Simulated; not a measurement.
```yaml
crystal:
  periodic: [false, false, false]
  atoms:
    - {symbol: C, position_ang: [-1.819517, 0.662098, -1.412957]}
    - {symbol: C, position_ang: [-0.831801, 0.301686, -0.646300]}
    - {symbol: C, position_ang: [0.157772, -0.059605, 0.122214]}
    - {symbol: C, position_ang: [0.832641, 0.914093, 1.044201]}
    - {symbol: C, position_ang: [0.675331, -1.468762, 0.126507]}
    - {symbol: H, position_ang: [-2.850237, 0.600021, -1.075892]}
    - {symbol: H, position_ang: [-1.649065, 1.038076, -2.417668]}
    - {symbol: H, position_ang: [0.757408, 0.573193, 2.082103]}
    - {symbol: H, position_ang: [0.391776, 1.907776, 0.972860]}
    - {symbol: H, position_ang: [1.899318, 0.988313, 0.808010]}
    - {symbol: H, position_ang: [0.593850, -1.903188, 1.128380]}
    - {symbol: H, position_ang: [1.735905, -1.487606, -0.145415]}
    - {symbol: H, position_ang: [0.127216, -2.100993, -0.571144]}
basis:
  gaussian: {orbitals: pcseg-2, final_grid: {core_spheres: 20, valence_spheres: 16, degree: 47}}
hamiltonian: {xc: {name: revPBE}}
scf: {lower_state_search: full}
output: {forces: true}
```

```sh
$ dft run in.yaml --threads 4 --pin off --events-out ev --progress --plain --max-ram 10444MiB
```

It prints (some lines left out):

```
Functional definition: revPBE
1216 factors; their error is unknown
mean field evaluation 1: about -5297.6646 eV, gradient 8.3e1 eV
mean field evaluation 2: about -5273.1910 eV, gradient 1.2e2 eV
mean field evaluation 4: about -5313.7979 eV, gradient 1.8e1 eV
mean field evaluation 8: about -5314.6464 eV, gradient 2.5e-1 eV
mean field evaluation 16: about -5314.5738 eV, gradient 8.8e-3 eV
mean field -5314.57378525 eV, -195.3069842603 hartree, gradient 1.4e-5 eV, S^2 0.000000; 0 other end points of the search recorded, 0 dependent functions left out
reference -5314.57385792 eV, -195.3069869309 hartree; 19, 19 occupied and 243, 243 virtual orbitals, 1216 factors
Total energy: -5314.57385792 eV, -195.3069869309 hartree
Atom 0 at    -1.819517     0.662098    -1.412957 Å, force    -0.373095     0.136420    -0.290083 eV/Å
Atom 1 at    -0.831801     0.301686    -0.646300 Å, force    -0.051589     0.018680    -0.039806 eV/Å
Atom 2 at     0.157772    -0.059605     0.122214 Å, force     0.236152    -0.086228     0.183255 eV/Å
Atom 3 at     0.832641     0.914093     1.044201 Å, force     0.083574     0.142982     0.122414 eV/Å
Atom 4 at     0.675331    -1.468762     0.126507 Å, force     0.062118    -0.196127    -0.009078 eV/Å
Atom 5 at    -2.850237     0.600021    -1.075892 Å, force    -0.267050     0.001386     0.043085 eV/Å
Atom 6 at    -1.649065     1.038076    -2.417668 Å, force    -0.002615     0.096940    -0.252271 eV/Å
Atom 7 at     0.757408     0.573193     2.082103 Å, force     0.000204    -0.052697     0.244900 eV/Å
Atom 8 at     0.391776     1.907776     0.972860 Å, force    -0.072225     0.225763     0.008807 eV/Å
Atom 9 at     1.899318     0.988313     0.808010 Å, force     0.246047     0.036581    -0.029795 eV/Å
Atom 10 at     0.593850    -1.903188     1.128380 Å, force    -0.004835    -0.124677     0.217085 eV/Å
Atom 11 at     1.735905    -1.487606    -0.145415 Å, force     0.241096    -0.035469    -0.057446 eV/Å
Atom 12 at     0.127216    -2.100993    -0.571144 Å, force    -0.097783    -0.163553    -0.141066 eV/Å
Dipole moment:     0.100898    -0.036879     0.078470 e Å
```

Hardware: 4 threads of an Arm Neoverse V1 on a shared host. Wall time 4.3 s, peak host memory 0.55 GiB.
